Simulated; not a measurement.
C3H5N can be A, `C1=NCC1`, or B, `CC1C=N1`.

Isolated molecules relaxed with PBE0-D4/def2-TZVP; ΔE leaves out vibrations. CCSD(T)/CBS is the MP2 limit (def2-TZVPP, def2-QZVPP) plus CCSD(T) − MP2 in def2-TZVPP, frozen cores. DFT in def2-TZVPP. B3LYP here is the variant with VWN-RPA as its local correlation; programs differ in this.

(1) Which isomer does CCSD(T)/CBS put lower? Give the gap. (Estimate.)

(2) Give E(B) − E(A) in kJ/mol with PBE0-D4, B3LYP, MP2/def2-TZVPP, r2SCAN-D4, HF/def2-TZVPP, PBE-D4, B2PLYP. (An estimate is asked.)

(3) Does the order hold for the free energy at 298.15 K (harmonic terms from PBE0-D4)? (Estimate.)

Largest T1 diagnostic: 0.011.

Answers

(1) The program gave: A, by 47.6 kJ/mol.

(2) The program gave: PBE0-D4 50.2, B3LYP 44.3, MP2/def2-TZVPP 42.2, r2SCAN-D4 42.5, HF/def2-TZVPP 52.2, PBE-D4 45.5, B2PLYP 43.9. None reverses the order clearly.

(3) The calculation gave: Yes: G(B) − G(A) = +40.1 kJ/mol.

Leaving LDA and LC-ωPBE aside and taking each functional with its dispersion term where it has one, the values, not all of them listed here, spread over 10.1 kJ/mol, from BLYP-D4 to BHLYP-D4. LDA lies +11.4 kJ/mol from PBE without D4. At CCSD(T), def2-SVP lies −6.6 kJ/mol from the extrapolated value and def2-TZVPP +0.4 kJ/mol.

Wall-clock times of runs on species here (9 atoms): BLYP-D4/def2-TZVPP single point (2 runs), 1.6 to 1.9 s each; PBE0-D4/def2-TZVP vibrational analysis (2 runs), 80 to 97 s each. They ran on 2 threads of Arm Neoverse V1 or Arm Neoverse V2. The hosts were shared, so the times are rough. The program was a development build.
